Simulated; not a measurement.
A first try at a short molecular-dynamics run of C2HClF, SMILES [CH]=C(F)Cl, using the program's Python interface.

The script, `run_md.py`:
```python
import dft as az
import numpy as np

BASIS = "6-31G"
XC = "B3LYP"
N_STEPS = 40
TEMPERATURE_K = 300

c2hclf = (
    az.Crystal.molecule()
    .atom("C", (0.8819, -0.5347, 0.0078))
    .atom("C", (-0.3904, -0.1444, 0.0138))
    .atom("F", (-1.3794, -1.0721, 0.0742))
    .atom("Cl", (-0.801, 1.5616, -0.0557))
    .atom("H", (4.6694, 0.524, -0.1109))
)

calc = c2hclf.calculation()
calc = calc.basis(gaussian=BASIS)
calc = calc.functional(XC)
calc = calc.spin("collinear", total=1)
calc = calc.md("nve", timestep=1.0, steps=N_STEPS, temperature=TEMPERATURE_K, initial_velocities="maxwell_boltzmann", seed=33)
frames = []
calc.session().plan().execute(on_event=lambda e: frames.append(e["data"]) if e["event"] == "md_step" else None)
print("t (fs)   E_pot (eV)      E_kin (eV)   T (K)   d(0-1) (A)")
for f in frames[::2]:
    xyz = np.array(f["positions_ang"])
    print(f"{f['time_fs']:6.2f} {f['lagrangian_ev']:14.5f} {f['e_kin_ev']:10.5f} {f['temperature_k']:8.1f} {np.linalg.norm(xyz[0] - xyz[1]):9.4f}")
kept = np.array([f["conserved_ev"] for f in frames])
print(f"conserved energy moves by at most {1000 * np.ptp(kept):.3f} meV")
symbols = [site.symbol for site in c2hclf.cartesian_sites]
with open("last_frame.xyz", "w") as handle:
    handle.write(f"{len(symbols)}\nt = {frames[-1]['time_fs']} fs\n")
    handle.writelines("{:2s} {:10.5f} {:10.5f} {:10.5f}\n".format(s, *xyz) for s, xyz in zip(symbols, frames[-1]["positions_ang"]))
```

`python run_md.py` gives:
```text
t (fs)   E_pot (eV)      E_kin (eV)   T (K)   d(0-1) (A)
  0.00   -17319.65557    0.11633    300.0    1.3308
  2.00   -17319.65801    0.11886    306.5    1.3231
  4.00   -17319.65986    0.12077    311.4    1.3212
  6.00   -17319.66440    0.12522    322.9    1.3265
  8.00   -17319.66622    0.12691    327.3    1.3378
 10.00   -17319.65775    0.11844    305.4    1.3518
 12.00   -17319.63901    0.09983    257.4    1.3645
 14.00   -17319.61727    0.07821    201.7    1.3728
 16.00   -17319.59980    0.06078    156.7    1.3749
 18.00   -17319.58898    0.04993    128.8    1.3712
 20.00   -17319.58315    0.04407    113.6    1.3633
 22.00   -17319.58093    0.04188    108.0    1.3542
 24.00   -17319.58434    0.04535    116.9    1.3469
 26.00   -17319.59647    0.05746    148.2    1.3439
 28.00   -17319.61577    0.07663    197.6    1.3457
 30.00   -17319.63501    0.09576    247.0    1.3511
 32.00   -17319.64798    0.10876    280.5    1.3575
 34.00   -17319.65553    0.11639    300.1    1.3617
 36.00   -17319.66238    0.12325    317.8    1.3616
 38.00   -17319.66894    0.12969    334.4    1.3564
 40.00   -17319.66891    0.12956    334.1    1.3475
conserved energy moves by at most 0.364 meV
```

The script ran to its end, but the result can't be trusted. Why?

The fault: one atom is pulled far from the rest. Mended:

```diff
--- before
+++ after
@@ -14,3 +14,3 @@
     .atom("Cl", (-0.801, 1.5616, -0.0557))
-    .atom("H", (4.6694, 0.524, -0.1109))
+    .atom("H", (1.6889, 0.1895, -0.0401))
 )
```

The mended script runs so:

```console
$ python run_md.py
t (fs)   E_pot (eV)      E_kin (eV)   T (K)   d(0-1) (A)
  0.00   -17324.15351    0.11633    300.0    1.3308
  2.00   -17324.22251    0.18461    476.1    1.3162
  4.00   -17324.29826    0.25980    670.0    1.2968
  6.00   -17324.34716    0.30888    796.5    1.2810
  8.00   -17324.37318    0.33518    864.4    1.2752
 10.00   -17324.38581    0.34748    896.1    1.2812
 12.00   -17324.37009    0.33178    855.6    1.2956
 14.00   -17324.32606    0.28814    743.1    1.3116
 16.00   -17324.27524    0.23781    613.3    1.3216
 18.00   -17324.24283    0.20545    529.8    1.3204
 20.00   -17324.23056    0.19276    497.1    1.3083
 22.00   -17324.21772    0.17980    463.7    1.2903
 24.00   -17324.19776    0.16009    412.8    1.2743
 26.00   -17324.18582    0.14860    383.2    1.2667
 28.00   -17324.20388    0.16639    429.1    1.2702
 30.00   -17324.23700    0.19890    512.9    1.2834
 32.00   -17324.25269    0.21456    553.3    1.3015
 34.00   -17324.24791    0.21009    541.8    1.3175
 36.00   -17324.24096    0.20351    524.8    1.3246
 38.00   -17324.25082    0.21312    549.6    1.3194
 40.00   -17324.26481    0.22668    584.5    1.3043
conserved energy moves by at most 1.298 meV
```

`last_frame.xyz`, as written:
```text
5
t = 40.0 fs
C     0.97851   -0.59031    0.04503
C    -0.24844   -0.15530   -0.03650
F    -1.35271   -0.94243    0.07555
Cl   -0.89945    1.55636   -0.05233
H     1.80543   -1.27757   -0.02848
```

Total energies depend on the basis set; only differences at equal settings carry meaning. The trajectory is only some femtoseconds long, so its temperature is not equilibrated; where the script doesn't relax first, it starts from a rough generated geometry. The species is open-shell (spin multiplicity 2). b3lyp holds the VWN-RPA fit, as in Gaussian; the form of ORCA and Turbomole is b3lyp5. The temperature counts the internal degrees of freedom alone. With hydrogen a step over 0.5 fs is long. Hardware and time: 29 s on 1 thread of AMD EPYC 9B45 (Zen 5), with other jobs on the host, peak memory 0.2 GiB.

(Lines on the test bed's own set-up are left out of the output.)
